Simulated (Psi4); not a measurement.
# C3H3N (E-propargylimine): TPSSh/def2-SVPD

Aim: the energy change on altering one bond length of C3H3N (E-propargylimine) at TPSSh/def2-SVPD, from 2 runs. 

Program for the calculation: Psi4 1.11.

4 further runs of the same task are left out: 4 set aside as unsound or not needed.

### Step 1. The structure to begin with

The species is C3H3N (7 atoms), meant as a singlet with charge 0. As SMILES, `[H]/N=C/C#C`. The shape is that of a PBE0-D4/def2-TZVP optimisation.

Bond lengths: N2–C3 1.269 Å, C3–C4 1.429 Å, C4–C5 1.201 Å, H1–N2 1.019 Å, C3–H6 1.096 Å, C5–H7 1.065 Å. Angles: N2–C3–C4 121.8°, C3–C4–C5 176.6°, N2–C3–H6 123.7°, C4–C3–H6 114.5°, H1–N2–C3 110.0°, C4–C5–H7 178.7°.

### Step 2. The energy at TPSSh/def2-SVPD

job.json reads:

```json
{
  "schema_name": "qcschema_input",
  "schema_version": 1,
  "molecule": {
    "schema_name": "qcschema_molecule",
    "schema_version": 2,
    "symbols": ["H", "N", "C", "C", "C", "H", "H"],
    "geometry": [1.59060138, -3.80776035, 2.27403973, 0.19445282, -2.89029831, 1.31490923, 0.93845689, -0.70112619, 0.68088722, -0.64946107, 0.99785098, -0.69031695, -1.88275304, 2.51745535, -1.84095229, 2.81803519, 0.04856596, 1.12342328, -3.00935106, 3.83535035, -2.86200911],
    "molecular_charge": 0,
    "molecular_multiplicity": 1,
    "fix_symmetry": "c1"
  },
  "driver": "energy",
  "model": {
    "method": "tpssh",
    "basis": "def2-SVPD"
  },
  "keywords": {
    "reference": "rks",
    "puream": true,
    "e_convergence": 1e-09,
    "d_convergence": 1e-08,
    "scf_type": "pk",
    "dft_radial_points": 99,
    "dft_spherical_points": 590
  }
}
```

Run with:

```bash
$ psi4 --qcschema job.json -n 1 --memory 2200MB
```

stdout:

```text
[...]
  Running in c1 symmetry.
[...]
  Nuclear repulsion =   90.453680149205283
[...]
  Multiplicity = 1
[...]
  Nalpha       = 14
  Nbeta        = 14
[...]
    Number of basis functions: 104
[...]
   @RKS iter   1:  -170.40928015509093   -3.40291e-01   6.57973e-03 DIIS/ADIIS
[...]
   @RKS iter  11:  -170.66596226738756   -1.83036e-11   8.42830e-09 DIIS
[...]
    Orbital Energies [Eh]
    ---------------------
    Doubly Occupied:
       1A    -14.268641     2A    -10.200790     3A    -10.146069
       4A    -10.141518     5A     -0.895228     6A     -0.747096
       7A     -0.643330     8A     -0.522961     9A     -0.508349
      10A     -0.451332    11A     -0.364220    12A     -0.287340
      13A     -0.275386    14A     -0.268823
[...]
  @RKS Final Energy:  -170.66596226738756
   => Energetics <=
    Nuclear Repulsion Energy =             90.4536801492052831
    One-Electron Energy =                -407.7850915369945710
    Two-Electron Energy =                 168.5382451088339621
    DFT Exchange-Correlation Energy =     -21.8727959884322587
    Empirical Dispersion Energy =           0.0000000000000000
    VV10 Nonlocal Energy =                  0.0000000000000000
    Total Energy =                       -170.6659622673875560
[...]
 Multipole Moments:
 ------------------------------------------------------------------------------------
     Multipole            Electronic (a.u.)      Nuclear  (a.u.)        Total (a.u.)
 ------------------------------------------------------------------------------------
 L = 1.  Multiply by 2.5417464519 to convert [e a0] to [Debye]
 Dipole X            :         -0.5501366            1.1142031            0.5640666
 Dipole Y            :          0.2734016            0.2280022            0.5014038
 Dipole Z            :         -0.3402133            0.3547933            0.0145800
 Magnitude           :                                                    0.7548440
[...]
```

The result, in JSON:

```text
{
 "driver": "energy",
 "model": {
  "method": "tpssh",
  "basis": "def2-SVPD"
 },
 "success": true,
 "return_result": -170.66596226738756,
 "properties": {
  "calcinfo_nbasis": 104,
  "calcinfo_nmo": 104,
  "calcinfo_nalpha": 14,
  "calcinfo_nbeta": 14,
  "calcinfo_natom": 7,
  "nuclear_repulsion_energy": 90.45368014920528,
  "return_energy": -170.66596226738756,
  "scf_one_electron_energy": -407.78509153699457,
  "scf_two_electron_energy": 168.53824510883396,
  "scf_xc_energy": -21.87279598843226,
  "scf_dipole_moment": [0.5640665738989417, 0.5014038252937185, 0.014579968192908854],
  "scf_total_energy": -170.66596226738756,
  "scf_iterations": 11
 }
}
```

Run time: 63 s. Hardware: 1 thread of Intel Xeon Platinum 8259CL at 2.50GHz (Skylake/Cascade Lake), shared host; peak memory 1.1 GiB.

### Step 3. The distorted shape: energy and gradient at TPSSh/def2-SVPD

job.json reads:

```json
{
  "schema_name": "qcschema_input",
  "schema_version": 1,
  "molecule": {
    "schema_name": "qcschema_molecule",
    "schema_version": 2,
    "symbols": ["H", "N", "C", "C", "C", "H", "H"],
    "geometry": [1.75960903, -4.00546538, 2.42721337, 0.36346047, -3.08800335, 1.46808287, 1.10746455, -0.89883122, 0.83406086, -0.48045342, 0.80014595, -0.53714331, -1.71374538, 2.31975031, -1.68777865, 2.98704284, -0.14913908, 1.27659692, -3.00935106, 3.83535035, -2.86200911],
    "molecular_charge": 0,
    "molecular_multiplicity": 1,
    "fix_symmetry": "c1",
    "fix_com": true,
    "fix_orientation": true
  },
  "driver": "gradient",
  "model": {
    "method": "tpssh",
    "basis": "def2-SVPD"
  },
  "keywords": {
    "reference": "rks",
    "puream": true,
    "e_convergence": 1e-09,
    "d_convergence": 1e-08,
    "scf_type": "pk",
    "dft_radial_points": 99,
    "dft_spherical_points": 590,
    "scf_properties": ["WIBERG_LOWDIN_INDICES", "QUADRUPOLE", "LOWDIN_CHARGES"]
  }
}
```

Run with:

```bash
$ psi4 --qcschema job.json -n 1 --memory 2200MB
```

stdout:

```text
[...]
  Running in c1 symmetry.
[...]
  Nuclear repulsion =   89.902363231113881
[...]
  Multiplicity = 1
[...]
  Nalpha       = 14
  Nbeta        = 14
[...]
    Number of basis functions: 104
[...]
   @RKS iter   1:  -170.38023643828782   -3.45161e-01   6.73632e-03 DIIS/ADIIS
[...]
   @RKS iter  11:  -170.65319817112822   -2.31921e-11   9.03556e-09 DIIS
[...]
    Orbital Energies [Eh]
    ---------------------
    Doubly Occupied:
       1A    -14.267673     2A    -10.200022     3A    -10.156920
       4A    -10.140867     5A     -0.894306     6A     -0.744912
       7A     -0.639218     8A     -0.509121     9A     -0.491031
      10A     -0.446514    11A     -0.363293    12A     -0.286206
      13A     -0.274276    14A     -0.267931
[...]
  @RKS Final Energy:  -170.65319817112822
   => Energetics <=
    Nuclear Repulsion Energy =             89.9023632311138812
    One-Electron Energy =                -406.7666518211274251
    Two-Electron Energy =                 168.0364648219299966
    DFT Exchange-Correlation Energy =     -21.8253744030446981
    Empirical Dispersion Energy =           0.0000000000000000
    VV10 Nonlocal Energy =                  0.0000000000000000
    Total Energy =                       -170.6531981711282242
[...]
 Multipole Moments:
 ------------------------------------------------------------------------------------
     Multipole            Electronic (a.u.)      Nuclear  (a.u.)        Total (a.u.)
 ------------------------------------------------------------------------------------
 L = 1.  Multiply by 2.5417464519 to convert [e a0] to [Debye]
 Dipole X            :          2.7651489           -2.2388814            0.5262675
 Dipole Y            :          9.1561561           -8.6088873            0.5472687
 Dipole Z            :         -2.7935970            2.7732147           -0.0203823
 Magnitude           :                                                    0.7595235
 L = 2.  Multiply by 1.3450342976 to convert [e a0^2] to [Debye ang]
 Quadrupole XX       :        -63.8025892           48.3649859          -15.4376033
 Quadrupole XY       :         55.0855572          -59.0239312           -3.9383741
[...]
  -Total Gradient:
     Atom            X                  Y                   Z
    ------   -----------------  -----------------  -----------------
       1       -0.002544413325     0.003676933829    -0.002605592444
       2        0.005726828368     0.012609908762    -0.003066942468
       3       -0.001685536234    -0.009816858658     0.003512967326
       4       -0.013283735150     0.016191202732    -0.012316316496
       5        0.060421789107    -0.072082261444     0.055359574254
       6       -0.005186447473    -0.001587405075    -0.001427127168
       7       -0.043449148932     0.051008212468    -0.039456718653
[...]
```

The result, in JSON:

```text
{
 "driver": "gradient",
 "model": {
  "method": "tpssh",
  "basis": "def2-SVPD"
 },
 "success": true,
 "return_result": [-0.002544413325209993, 0.003676933828929363, -0.0026055924438705413, 0.005726828367758313, 0.012609908761502558, -0.003066942467911664, -0.0016855362343905222, -0.00981685865789661, 0.003512967325703137, -0.013283735150152465, 0.016191202732007, -0.012316316496276764, 0.060421789107318824, -0.07208226144374405, 0.0553595742544121, -0.0051864474728681165, -0.0015874050745602747, -0.0014271271681461778, -0.04344914893189564, 0.051008212467564734, -0.03945671865312536],
 "properties": {
  "calcinfo_nbasis": 104,
  "calcinfo_nmo": 104,
  "calcinfo_nalpha": 14,
  "calcinfo_nbeta": 14,
  "calcinfo_natom": 7,
  "nuclear_repulsion_energy": 89.90236323111388,
  "return_energy": -170.65319817112822,
  "return_gradient": [-0.002544413325209993, 0.003676933828929363, -0.0026055924438705413, 0.005726828367758313, 0.012609908761502558, -0.003066942467911664, -0.0016855362343905222, -0.00981685865789661, 0.003512967325703137, -0.013283735150152465, 0.016191202732007, -0.012316316496276764, 0.060421789107318824, -0.07208226144374405, 0.0553595742544121, -0.0051864474728681165, -0.0015874050745602747, -0.0014271271681461778, -0.04344914893189564, 0.051008212467564734, -0.03945671865312536],
  "scf_one_electron_energy": -406.7666518211274,
  "scf_two_electron_energy": 168.03646482193,
  "scf_xc_energy": -21.825374403044698,
  "scf_dipole_moment": [0.5262674650721633, 0.547268742363471, -0.020382324337705704],
  "scf_total_energy": -170.65319817112822,
  "scf_total_gradient": [-0.002544413325209993, 0.003676933828929363, -0.0026055924438705413, 0.005726828367758313, 0.012609908761502558, -0.003066942467911664, -0.0016855362343905222, -0.00981685865789661, 0.003512967325703137, -0.013283735150152465, 0.016191202732007, -0.012316316496276764, 0.060421789107318824, -0.07208226144374405, 0.0553595742544121, -0.0051864474728681165, -0.0015874050745602747, -0.0014271271681461778, -0.04344914893189564, 0.051008212467564734, -0.03945671865312536],
  "scf_iterations": 11
 }
}
```

Run time: 72 s. Hardware: 1 thread of Intel Xeon Platinum 8259CL at 2.50GHz (Skylake/Cascade Lake), shared host; peak memory 1.1 GiB.

### Step 4. What came out

Level: TPSSh/def2-SVPD.

| quantity | value |
| --- | --- |
| first shape: total energy | -170.66596 Eh |
| first shape: dipole moment | 1.92 D |
| first shape: HOMO energy | -7.32 eV |
| first shape: LUMO energy | -1.98 eV |
| first shape: HOMO–LUMO gap | 5.33 eV |
| distorted shape: total energy | -170.65320 Eh |
| distorted shape: dipole moment | 1.93 D |
| distorted shape: HOMO energy | -7.29 eV |
| distorted shape: LUMO energy | -1.95 eV |
| distorted shape: HOMO–LUMO gap | 5.35 eV |
| distorted shape: largest force on an atom | 5.612 eV/Å |
| energy change with the C5–H7 bond stretched from 1.065 to 1.224 Å | 0.347 eV |

With the C5–H7 bond stretched from 1.065 to 1.224 Å the energy rises by 0.35 eV (8.0 kcal/mol). The first shape isn't relaxed at this level, so the change isn't measured from a minimum.
